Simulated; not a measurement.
# C3H2O: structure from calculated spectroscopic constants

These gas-phase data were calculated for one isomer of C3H2O at PBE0-D3(BJ)/def2-SVP (harmonic, unscaled wavenumbers; equilibrium rotational constants with average atomic masses):

```
rotational constants            : 32.07, 7.839, 6.299 GHz
all wavenumbers above 1500 cm⁻¹ : 3257, 3223, 2028, 1609
```

Candidates:

(1) `C=C=C=O`, a singlet
(2) `C#CC=O`, a singlet
(3) `O=C1C=C1`, a singlet

**Question.** Assign the data to one candidate and say why. Where the bands don't settle it, estimate the moments of inertia from typical bond lengths.

**Answer.** Candidate (3). No mode falls between 3300 and 3560 cm⁻¹, where the ≡C–H stretch of (2) would stand. The rotational constants decide the rest: (1) would give 238.3, 4.2, 4.127 GHz.

The same quantities for all candidates:

```tsv
	rotational constants (GHz)	wavenumbers above 1500 cm⁻¹	E above the lowest, PBE0-D3(BJ)/def2-SVP (kcal/mol)
(1)	238.3, 4.2, 4.127	3187, 3099, 2355, 1834	0.0
(2)	68.42, 4.799, 4.484	3480, 2966, 2224, 1840	7.4
(3)	32.07, 7.839, 6.299	3257, 3223, 2028, 1609	3.3
```

Harmonic stretches to hydrogen usually lie a few per cent above observed fundamentals. Programs: an electronic-structure code.

Timing: 6 timed runs behind this (inputs of 6 atoms) took 20 s to 2.2 min of wall time each (median 62 s), on one thread of AMD EPYC (Zen 3). Launch command: `dft run input.yaml --threads 1 --pin off --max-ram 2610MiB --events-out events.jsonl --progress --plain --runs-dir runs`. The hosts were shared, and the program was a development build.
